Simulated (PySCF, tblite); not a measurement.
## A complex of thioformaldehyde and 2 × water

A gas-phase complex of thioformaldehyde and 2 × water; neutral, singlet. The structure comes from a short search (6 tight-binding starts) and was relaxed by PBE0-D3(BJ)/def2-SVPD; another way of binding may lie lower. No frequency run checks that it is a minimum.

Parts: 1 = thioformaldehyde (C=S), atoms 1–4; 2 = water (O), atoms 5–7; 3 = water (O), atoms 8–10.

```xyz
10

C     1.919   -0.243   -0.425
S     1.662   -0.518    1.146
H     2.279    0.727   -0.802
H     1.732   -1.032   -1.165
O     2.769    2.468    1.870
H     3.542    2.386    2.436
H     2.380    1.573    1.832
O     3.040    2.731   -0.871
H     3.008    2.801    0.103
H     2.794    3.596   -1.205
```
Atoms count from 1 in this order.

Contacts between parts, classed by geometry: H9···O5 1.814 Å (hydrogen bond, 164°); H7···S2 2.315 Å (hydrogen bond, 164°); H3···O8 2.145 Å (C–H hydrogen bond, 162°).

Interaction energies are complex less parts, with the parts frozen as they stand in it; counterpoise-corrected, in kcal/mol (PySCF).

(1) How strongly do the parts interact, level by level?

(2) What holds them together? Decompose the wB97M-D3(BJ)/def2-TZVPD energy: frozen parts, their antisymmetrised product, then relaxation.

The parts were also relaxed and run alone, at the levels used for the complex: shieldings by PBE0/pcSseg-2; core levels by delta-SCF with SCAN, pcX-2 on the ionised atom and pcseg-1 elsewhere, spin-free X2C (2p3/2 is the spin-free 2p value less a third of a first-order spin-orbit splitting).

(3) How do these values change when the complex forms?

Answers

(1) 
| level | interaction | superposition error removed |
| --- | --- | --- |
| wB97M-D3(BJ)/def2-TZVPD | -12.95 | -0.24 |
| PBE0-D3(BJ)/def2-TZVPD | -14.39 | -0.21 |

(2) electrostatic -23.5, Pauli repulsion +24.7, orbital relaxation -11.9, dispersion correction -2.5 kcal/mol, which sum to the value before the counterpoise correction; the Pauli term holds the exchange-correlation of the frozen density too. Of the attraction, 62 % is electrostatic, 32 % is orbital relaxation, 7 % is dispersion correction.

(3) 
| property | alone | in the complex | change |
| --- | --- | --- | --- |
| O8–H9 bond (Å) | 0.961 | 0.977 | +0.016 |
| shielding of H9 (ppm) | 30.85 | 25.59 | -5.26 |
| shielding of O5 (ppm) | 328.9 | 302.8 | -26.0 |
| shielding of H7 (ppm) | 30.85 | 26.61 | -4.24 |
| shielding of S2 (ppm) | -839.3 | -605.2 | +234.1 |
| O5 1s core level (eV) | 539.76 | 539.12 | -0.64 |
| O8 1s core level (eV) | 539.76 | 538.62 | -1.14 |

Timing (inputs of 10 atoms), on one thread of Arm Neoverse V2: PBE0/pcSseg-2 NMR shielding in PySCF, 28 s. The hosts were shared, so the times are rough.
